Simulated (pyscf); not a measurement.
# Four-centre exchange: `[SH][Hf]([Cl])([Cl])[Cl]` + `[H][H]` → `[SH2]` + `[Cl][HfH]([Cl])[Cl]`

Gas phase, singlet surface, charge 0. Bonds broken: S1–Hf2, H7–H8. Bonds formed: S1–H7, Hf2–H8. Optimised with ωB97X-D3(BJ)/def2-SVP in PySCF.

Transition state (Å):

```xyz
8

S     -1.6907    -0.2849     1.7756
Hf    -0.0638     0.0218    -0.2973
Cl     1.0192     1.8129     0.7494
Cl    -1.8879     0.3552    -1.7083
Cl     1.5980    -0.7551    -1.7538
H     -0.7727     0.0766     2.6954
H     -0.7222    -1.3746     1.1742
H      0.0719    -1.7385     0.4679
```

One imaginary mode, 842i cm⁻¹; descent along it reached the two sides named, in the forms told below.

```json
[
 {"bond": "S1–Hf2", "change": "breaks", "reactant side (Å)": "2.415", "saddle": "2.7", "product side": "2.8"},
 {"bond": "H7–H8", "change": "breaks", "reactant side (Å)": "0.763", "saddle": "1.123", "product side": "2.9"},
 {"bond": "S1–H7", "change": "forms", "reactant side (Å)": "3.0", "saddle": "1.577", "product side": "1.348"},
 {"bond": "Hf2–H8", "change": "forms", "reactant side (Å)": "2.7", "saddle": "1.924", "product side": "1.826"}
]
```

Electronic energies relative to the separated reactants (eV):

```tsv
level	barrier	reaction energy	reverse barrier
ωB97X-D3(BJ)/def2-TZVP	1.22	+1.43	-0.21
PBE/def2-TZVP	1.05	+1.25	-0.20
r²SCAN/def2-TZVP	1.10	+1.33	-0.23
B3LYP-D3(BJ)/def2-TZVP	1.20	+1.25	-0.06
PBE0-D3(BJ)/def2-TZVP	1.06	+1.27	-0.21
M06-2X/def2-TZVP	1.32	+1.30	0.02
ωB97M-D3(BJ)/def2-TZVP	1.23	+1.14	0.09
HF/def2-TZVP	1.76	+0.89	0.87
```

With ωB97M-D3(BJ)/def2-TZVP energies and thermal terms (ideal gas, 1 atm, RRHO with modes under 100 cm⁻¹ raised to 100, one conformer, R ln 2 for chiral ones without a mode under 150 cm⁻¹), in eV:

```
T (K)   ΔH‡   ΔG‡     ΔH     ΔG
-----  ----  ----  -----  -----
298    1.25  1.65  +1.17  +1.12
600    1.20  2.09  +1.12  +1.08
900    1.20  2.53  +1.08  +1.08
1200   1.20  2.98  +1.06  +1.08
```

On the product side the descent ends in an adduct with a Hf–S contact, 0.71 eV under the separated species and 0.50 eV under the saddle at ωB97X-D3(BJ)/def2-TZVP. At ωB97X-D3(BJ)/def2-TZVP, PBE, r²SCAN, B3LYP-D3(BJ), PBE0-D3(BJ) the saddle lies under the separated products, which points to a path from their complex (located at ωB97X-D3(BJ) alone), and parting the products costs more than the saddle. What is counted as broken (Hf–S) persists as a longer contact in the product adduct; parting that adduct is a step of its own. At the saddle there is also a short H–Hf contact that neither side keeps. One saddle was located; it need not be the lowest between these sides. Elements past Kr carry the def2 core potentials, without spin-orbit coupling.
